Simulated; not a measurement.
# Nudged elastic band run: C₅H₁₀

The input (input.yaml):

```yaml
crystal:
  periodic: [false, false, false]
  atoms:
    - { symbol: C, position_ang: [-1.020578, -1.704672, 0.429526] }
    - { symbol: C, position_ang: [-0.001448, -0.56973, 0.511811] }
    - { symbol: C, position_ang: [1.090776, -0.436813, -0.537839] }
    - { symbol: C, position_ang: [-0.040352, 0.578321, -0.48874] }
    - { symbol: C, position_ang: [0.225522, 2.012251, -0.034144] }
    - { symbol: H, position_ang: [-1.944233, -1.437333, 0.961268] }
    - { symbol: H, position_ang: [-0.618917, -2.622026, 0.881906] }
    - { symbol: H, position_ang: [-1.274371, -1.919095, -0.616356] }
    - { symbol: H, position_ang: [0.29019, -0.297069, 1.532075] }
    - { symbol: H, position_ang: [2.081892, -0.117961, -0.207495] }
    - { symbol: H, position_ang: [1.100711, -1.152846, -1.362644] }
    - { symbol: H, position_ang: [-0.789605, 0.487197, -1.282885] }
    - { symbol: H, position_ang: [-0.69462, 2.476389, 0.347013] }
    - { symbol: H, position_ang: [0.595874, 2.622943, -0.869257] }
    - { symbol: H, position_ang: [0.977358, 2.029742, 0.765061] }
basis:
  gaussian: { orbitals: STO-3G }
hamiltonian:
  xc: pbe0
  dispersion: d4
neb:
  order_check: false
  images: 7
  f_tol: 0.03
  max_iterations: 60
  initial_path: idpp
  spring: { min: 2.0, max: 10.0 }
  final_atoms:
    - { symbol: C, position_ang: [-1.05767153, -1.68504854, 0.41638012] }
    - { symbol: C, position_ang: [-0.05930268, -0.5360388, 0.54444106] }
    - { symbol: C, position_ang: [1.14768713, -0.45835383, -0.37736197] }
    - { symbol: C, position_ang: [0.01513562, 0.54546416, -0.52645545] }
    - { symbol: C, position_ang: [0.22179654, 2.00816909, -0.13759242] }
    - { symbol: H, position_ang: [-0.71089511, -2.56582796, 0.97454438] }
    - { symbol: H, position_ang: [-1.18252628, -1.97157052, -0.63564299] }
    - { symbol: H, position_ang: [-2.0396977, -1.39314801, 0.81367586] }
    - { symbol: H, position_ang: [0.10894196, -0.19602562, 1.57219724] }
    - { symbol: H, position_ang: [2.09227622, -0.10770678, 0.04424855] }
    - { symbol: H, position_ang: [1.25627699, -1.22598148, -1.14670594] }
    - { symbol: H, position_ang: [-0.63643169, 0.39650936, -1.39447239] }
    - { symbol: H, position_ang: [-0.73749324, 2.48498564, 0.10699978] }
    - { symbol: H, position_ang: [0.68158842, 2.56882736, -0.96331807] }
    - { symbol: H, position_ang: [0.87851433, 2.08504393, 0.73836221] }
```

Run as:

```bash
$ dft run input.yaml --threads 1 --pin off --max-ram 2048MiB --backend cpu --events-out ev --progress --plain --runs-dir out
```

Output, in part (warnings, iteration lines, the closing report on the highest movable image, with atoms numbered from 0):

```
NEB end point (image 0): max|allowed force component| = 1.490e-2 eV/Å (the criterion of neb.relax_end_points is 1.000e-2)
NEB end point (image 8): max|allowed force component| = 3.977e-3 eV/Å (the criterion of neb.relax_end_points is 1.000e-2)
NEB iter   1: max|band force component| = 6.721e-1 eV/Å  barrier→ = 0.1266 eV  barrier← = 0.1266 eV  Δτ_max = 0.1275 Å  (174 SCF iters)
NEB iter   2: max|band force component| = 2.526e-1 eV/Å  barrier→ = 0.0949 eV  barrier← = 0.0950 eV  CI = image 4  Δτ_max = 0.0281 Å  (154 SCF iters)
NEB iter   3: max|band force component| = 9.460e-2 eV/Å  barrier→ = 0.0918 eV  barrier← = 0.0918 eV  CI = image 4  Δτ_max = 0.0053 Å  (155 SCF iters)
NEB iter   4: max|band force component| = 2.470e-2 eV/Å  barrier→ = 0.0914 eV  barrier← = 0.0915 eV  CI = image 4  Δτ_max = 0.0000 Å  (262 SCF iters)
Total energy: -5278.12349240 eV, -193.9674607050 hartree
Atom 0 at    -1.133611    -1.626125     0.487457 Å, force     0.022258     0.024718    -0.009568 eV/Å
Atom 1 at    -0.110671    -0.482532     0.579743 Å, force    -0.001459    -0.008438    -0.005745 eV/Å
Atom 2 at     1.166604    -0.508281    -0.247721 Å, force    -0.002301    -0.000308    -0.007390 eV/Å
Atom 3 at     0.075492     0.496472    -0.574708 Å, force    -0.008193    -0.008434    -0.005721 eV/Å
Atom 4 at     0.282366     1.985256    -0.302367 Å, force     0.003057    -0.001589     0.000913 eV/Å
Atom 5 at    -1.586337    -1.811697     1.468915 Å, force    -0.008655    -0.007624     0.007829 eV/Å
Atom 6 at    -0.660366    -2.558187     0.150717 Å, force     0.000062    -0.001082     0.001399 eV/Å
Atom 7 at    -1.940118    -1.382356    -0.217036 Å, force    -0.003433    -0.001494     0.001076 eV/Å
Atom 8 at    -0.004472    -0.044565     1.577327 Å, force    -0.006345    -0.001776     0.013005 eV/Å
Atom 9 at     2.085420    -0.140119     0.214465 Å, force     0.000848     0.000075    -0.000437 eV/Å
Atom 10 at     1.311673    -1.345760    -0.934119 Å, force     0.002671     0.001606     0.003382 eV/Å
Atom 11 at    -0.511897     0.277949    -1.473569 Å, force    -0.000081     0.003063     0.001908 eV/Å
Atom 12 at    -0.682804     2.494840    -0.175476 Å, force     0.000839     0.000512    -0.000398 eV/Å
Atom 13 at     0.814837     2.463789    -1.136033 Å, force     0.000385    -0.001420    -0.000462 eV/Å
Atom 14 at     0.872081     2.130615     0.611705 Å, force     0.000347     0.002190     0.000209 eV/Å
Dipole moment:    -0.018849     0.007644     0.003742 e Å
```

The forces met the threshold. Another band between the same ends (7 images) ends at a top of the same energy, where a vibrational analysis finds 1 clearly imaginary mode. Limits of this set-up: minimal basis.

Final band (atoms are numbered from 1 in the order of the input):

```tsv
image	path coordinate (Å)	energy (kcal/mol)	dihedral H8–C1–C2–C4 (°)
0	0.00	0.0	35
1	0.67	0.7	12
2	1.09	1.5	-3
3	1.42	1.9	-14
4	1.73	2.1	-25
5	2.05	1.9	-36
6	2.38	1.5	-48
7	2.80	0.7	-62
8	3.48	0.0	-85
```

The run took 94 s on 1 thread of Arm Neoverse V1, with other jobs on the host, peak memory 0.1 GiB.
